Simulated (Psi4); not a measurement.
# A Psi4 job on Si2 (disilicon)

Wanted: the excited states of Si2 (disilicon).

Program for the calculation: Psi4 1.11.

## 1. Starting point

The species is Si2 (2 atoms), meant as a triplet with charge 0. SMILES: `[Si]=[Si]`. Geometry: relaxed at GFN2-xTB.

Bond lengths: Si1–Si2 2.174 Å.

## 2. The input as written

The input, input.in:

```
memory 1600 mb

molecule geom {
  0 3
  Si
  Si 1 2.17421
  symmetry c1
}

set basis 6-311++G(2d,2p)
set reference rohf
set save_jk true
set relativistic dkh
set dkh_order 3

from psi4.driver.procrouting.response.scf_response import tdscf_excitations
e, wfn = energy("b97-3", return_wfn=True)
states = tdscf_excitations(wfn, states=10, tda=False)
```

Launch:

```sh
$ psi4 input.in input.out -n 1
```

input.out:

```text
Psi4 1.11 release

Relativistic analytic gradients are not implemented yet, re-routing to finite differences.

psi4.driver.p4util.exceptions.ValidationError: ROHF reference for DFT is not available.

Printing out the relevant lines from the Psithon --> Python processed input file:
    core.set_global_option("REFERENCE", "rohf")
    core.set_global_option("SAVE_JK", "true")
    core.set_global_option("RELATIVISTIC", "dkh")
    core.set_global_option("DKH_ORDER", 3)
    from psi4.driver.procrouting.response.scf_response import tdscf_excitations
--> e, wfn = energy("b97-3", return_wfn=True)
    states = tdscf_excitations(wfn, states=10, tda=False)

!-------------------------------------------!
!                                           !
!  ROHF reference for DFT is not available. !
!                                           !
!-------------------------------------------!

    Psi4 run time: 0:00:00.03
```

Wall time 0.56 s (1 thread of AMD EPYC 9R45 (Zen 5), shared host); peak memory 0.14 GiB.

## 3. Reading the log

The program refused the input.

The log says `ROHF reference for DFT is not available.`. What is wrong: rohf with dft. To mend it: reference UKS in place of ROKS.
